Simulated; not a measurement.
**How the smallest direct gap on the k points sampled of HgI2 (Cmc2₁, No. 36) moves with the method**

No measured value is used here.

```csv
level (code),value (eV),cell (Å³/atom)
r²SCAN+rVV10,2.31,39.28
dielectric-dependent PBEsol hybrid,3.07,38.61
HSE06,3.01,38.61
PBE0,?,38.61
r²SCAN0,3.92,38.61
```

**Question.** What belongs in the gaps?

**Answer.** 
- PBE0, value (eV): 3.67

At these levels the smallest gap is indirect and lower: r²SCAN+rVV10 2.08, dielectric-dependent PBEsol hybrid 2.85, HSE06 2.73, PBE0 3.43, r²SCAN0 3.60 eV. Computed values are for a static lattice. Spin–orbit coupling is included only where a level's name says +SOC; with heavier elements it mostly lowers gaps and can invert bands.  Dielectric-dependent PBEsol hybrid, HSE06, PBE0, r²SCAN0: the cell comes from a level without a dispersion term, which matters for the spacing of layers, chains or molecules. Values are at the PBEsol cell; r²SCAN+rVV10 at the level's own relaxed cell. Cutoffs and k meshes differ between the levels. The program's density-functional and Hartree–Fock values are scalar-relativistic unless marked +SOC, with PAW data made under PBE.
